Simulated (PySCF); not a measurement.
Ligand series Mo(CO)5L. Isolated molecules, 0 K electronic values unless said otherwise. One relaxed conformer stands for each flexible species; it need not be the lowest. Multiplicities are imposed; where one is given, others were not computed. Strings in code marks are SMILES.

Level of theory: TPSSh-D3(BJ)/def2-TZVP // BP86-D3(BJ)/def2-SVP run with PySCF. All candidates: neutral, multiplicity 1. 

- LUMO = -2.68 eV
- HOMO–LUMO gap = 3.97 eV
- dipole moment = 1.17 D

Question: Say which member has these values.
(A) [Mo(CO)6]
(B) `C=C`
(C) [Mo(CO)5(N2)]
(D) `c1ccncc1`

Answer: C, [Mo(CO)5(N2)]. The others give [Mo(CO)6]: -2.50 eV, 4.36 eV, 0.00 D; `C=C`: -0.40 eV, 6.74 eV, 0.00 D; `c1ccncc1`: -1.33 eV, 5.30 eV, 2.20 D
